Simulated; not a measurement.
Start from `C[C@@H](F)[C@H](F)Cl` and change one atom or group to get `C[C@@H](F)[C@@H](C)F`.

PBE0-D4/def2-TZVP geometries, multiplicity 1. Each molecule was computed in one conformer, which needn't be the lowest.

```csv
property,`C[C@@H](F)[C@H](F)Cl`
size of the dipole moment (PBE/def2-TZVPP) / D,1.88
HOMO energy (ωB97M-V/def2-TZVPP) / eV,-11.29
LUMO energy (B3LYP/def2-TZVPP) / eV,0.14
size of the dipole moment (B3LYP/def2-TZVPP) / D,2.04
HOMO–LUMO gap (B3LYP/def2-TZVPP) / eV,8.86
LUMO energy (PBE/def2-TZVPP) / eV,-0.70
```

Q: Give the same properties after the change, and the shifts. (Estimate.)

A: Computed: 
| property | `C[C@@H](F)[C@@H](C)F` | shift |
| --- | --- | --- |
| size of the dipole moment (PBE/def2-TZVPP) / D | 2.30 | 0.42 |
| HOMO energy (ωB97M-V/def2-TZVPP) / eV | -11.46 | -0.17 |
| LUMO energy (B3LYP/def2-TZVPP) / eV | 0.67 | 0.53 |
| size of the dipole moment (B3LYP/def2-TZVPP) / D | 2.48 | 0.44 |
| HOMO–LUMO gap (B3LYP/def2-TZVPP) / eV | 9.54 | 0.68 |
| LUMO energy (PBE/def2-TZVPP) / eV | 0.18 | 0.88 |

With PBE0 the HOMO falls by 0.11 eV and the LUMO rises by 0.57 eV, so the gap widens by about 0.68 eV. PBE moves the HOMO by 0.03 eV and ωB97M-V by -0.17 eV. The zero-point energy changes by 97.7 kJ/mol with +9 modes. Dipoles are sizes alone; their direction can turn.

Positive LUMOs are unbound, so they and the gaps depend on the basis.

B3LYP here is the variant with VWN-RPA as its local correlation; programs differ in this.

Wall times of runs on species here (11 to 14 atoms): PBE0-D4/def2-TZVPP single point (2 runs), 2.5 to 3.4 s each; B97M-V/def2-TZVPP single point (2 runs), 5.5 to 9 s each; wB97M-V/def2-TZVPP single point (2 runs), 8 to 13 s each; PBE0-D4/def2-TZVP relaxation (2 runs), 19 to 22 s each; PBE0-D4/def2-TZVP vibrational analysis (2 runs), 2.7 to 4 min each. They ran on 4 threads of AMD EPYC 7R32 or Intel Xeon Platinum 8488C. The hosts were shared, and the program was a development build.
